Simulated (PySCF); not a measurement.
Method: B3LYP-D3(BJ)/def2-TZVP // BP86-D3(BJ)/def2-SVP (PySCF 2.14.0). Gas-phase values, no solvent. B3LYP has the VWN-RPA correlation part, as in Gaussian. 

Reference species (SMILES): `O` (neutral, multiplicity 1).

| Quantity | Result |
|---|---|
| HOMO | -8.60 eV |
| HOMO–LUMO gap | 8.90 eV |
| dipole moment | 2.12 D |

After one change: the HOMO rises by 1.39 eV; the HOMO–LUMO gap falls by 2.81 eV; the dipole moment increases by 0.12 D.

Problem. Name the change that produced these shifts. The new species is one of these.
A. `CSC`
B. `[C-]#[N+]C`
C. `S`
D. `c1ccncc1`

Solution. D, `c1ccncc1`
